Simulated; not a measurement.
# Molecular dynamics of CH2BN

input.yaml

```yaml
crystal:
  periodic: [false, false, false]
  atoms:
    - { symbol: B, position_ang: [-0.857042, -0.451157, -0.221784] }
    - { symbol: C, position_ang: [0.469833, -0.763355, 0.203911] }
    - { symbol: "N", position_ang: [0.648046, 0.469789, 0.582319] }
    - { symbol: H, position_ang: [-1.821658, -0.09133, -0.816449] }
    - { symbol: H, position_ang: [1.560831, 0.836053, 0.252002] }
basis:
  gaussian: { orbitals: def2-SVP }
hamiltonian:
  xc: pbe0
  dispersion: d4
md:
  timestep: 0.5
  n_steps: 200
  ensemble: nve
  temperature: 300.0
  initial_velocities: maxwell_boltzmann
  seed: 11760
```

Launched with:

```bash
$ dft run input.yaml --threads 1 --pin off --max-ram 2048MiB --backend cpu --events-out ev --progress --plain --runs-dir out
```

It starts at the highest image of a converged band. Of that band: The profile has 3 maxima (images 1, 3, 5) with wells between them (images 2, 4): this band takes more than one step, which may be the mechanism or a detour left from its start path. Neighbouring images differ by up to 1.7 eV, so the band resolves the path poorly. A vibrational analysis at the climbing image gives one clearly imaginary mode, 739i cm⁻¹: a first-order saddle point.

Output, in part (step lines, the closing report, with atoms numbered from 0):

```
md step     0: t =     0.00 fs  T =   300.0 K  F+E_penalty+E_count = -3224.07508034 eV  E_kin = 0.116334 eV  conserved = -3223.95874634 eV  (26 SCF iters)
md step     1: t =     0.50 fs  T =   295.5 K  F+E_penalty+E_count = -3224.07329619 eV  E_kin = 0.114579 eV  conserved = -3223.95871743 eV  (30 SCF iters)
md step     2: t =     1.00 fs  T =   282.7 K  F+E_penalty+E_count = -3224.06827573 eV  E_kin = 0.109633 eV  conserved = -3223.95864244 eV  (30 SCF iters)
md step     3: t =     1.50 fs  T =   264.7 K  F+E_penalty+E_count = -3224.06119468 eV  E_kin = 0.102649 eV  conserved = -3223.95854531 eV  (28 SCF iters)
md step     4: t =     2.00 fs  T =   245.3 K  F+E_penalty+E_count = -3224.05358699 eV  E_kin = 0.095135 eV  conserved = -3223.95845173 eV  (28 SCF iters)
md step     5: t =     2.50 fs  T =   228.4 K  F+E_penalty+E_count = -3224.04693508 eV  E_kin = 0.088552 eV  conserved = -3223.95838338 eV  (27 SCF iters)
md step     6: t =     3.00 fs  T =   216.5 K  F+E_penalty+E_count = -3224.04232368 eV  E_kin = 0.083970 eV  conserved = -3223.95835358 eV  (26 SCF iters)
md step     7: t =     3.50 fs  T =   211.1 K  F+E_penalty+E_count = -3224.04022511 eV  E_kin = 0.081859 eV  conserved = -3223.95836573 eV  (28 SCF iters)
[... lines left out ...]
Total energy: -3224.99193753 eV, -118.5162677263 hartree
Atom 0 at    -0.638749    -0.151321    -0.134790 Å, force    -2.626437    -0.696762    -2.690073 eV/Å
Atom 1 at     0.480371    -0.945310     0.377411 Å, force     2.313938    -3.657900     1.536318 eV/Å
Atom 2 at     0.498566     0.361687     0.394443 Å, force    -1.089601     4.888786    -1.281232 eV/Å
Atom 3 at    -1.391116    -0.144791    -1.111026 Å, force    -0.063049     0.438516     1.183842 eV/Å
Atom 4 at     0.740857     1.344295     0.156965 Å, force     1.465150    -0.972639     1.251145 eV/Å
Dipole moment:    -0.154875     0.754305    -0.102412 e Å
```

The steps, from the saved trajectory:

```csv
time (fs),T (K),potential energy less start (eV),conserved less start (meV/atom)
0.0,300,0.000,0.00
3.0,217,0.033,0.08
6.0,232,0.027,0.04
9.0,348,-0.018,0.09
12.0,722,-0.163,0.10
15.0,1514,-0.470,0.16
18.0,3158,-1.108,0.11
21.0,5230,-1.913,-0.34
24.0,5263,-1.929,-0.89
27.0,2369,-0.800,0.44
30.0,2603,-0.896,-0.50
33.0,2539,-0.870,-0.24
36.0,1833,-0.594,0.10
39.0,2545,-0.871,-0.17
42.0,3432,-1.216,-0.32
45.0,3578,-1.273,-0.39
48.0,3123,-1.095,-0.04
51.0,3270,-1.153,-0.26
54.0,2933,-1.022,-0.16
57.0,2136,-0.712,0.04
60.0,1944,-0.638,-0.02
63.0,2370,-0.803,-0.09
66.0,3147,-1.105,-0.16
69.0,3661,-1.305,-0.29
72.0,3131,-1.098,-0.09
75.0,3151,-1.106,0.01
78.0,4021,-1.446,-0.60
81.0,2901,-1.010,-0.18
84.0,1595,-0.502,0.12
87.0,1865,-0.606,0.06
90.0,3406,-1.205,-0.14
93.0,4746,-1.727,-0.61
96.0,3754,-1.340,-0.17
99.0,2682,-0.924,-0.04
```

The run went to its last step. The conserved energy stayed within 0.89 meV per atom of its start (net change -0.23 meV per atom), so the integration is sound. The system heated up, since it started high on the potential surface and ran downhill. A run of 0.1 ps of so small a system gives no equilibrium averages. The orbitals stay closed-shell, which can raise the energy where a bond breaks towards radicals; this wasn't checked here.

The step under study would form B1–H4 and break C2–H4. These pairs go: B1–H4 1.19 → 1.23 Å, C2–H4 2.60 → 2.52 Å. In the last frame they stand as after the step (other bonds may differ from the relaxed reactants and products). Also joined: B1–N3 1.94 → 1.36 Å. It ends as one piece, CH2BN. Pairs count as bonded within 1.25 times the sum of covalent radii (0.12 Å more for H–H).

Last frame:

```xyz
5
Properties=species:S:1:pos:R:3
B -0.639 -0.151 -0.135
C 0.480 -0.945 0.377
N 0.499 0.362 0.394
H -1.391 -0.145 -1.111
H 0.741 1.344 0.157
```

The run took 4 min on 1 thread of Intel(R) Xeon(R) Processor @ 2.70GHz (shared host), peak memory 0.11 GiB.
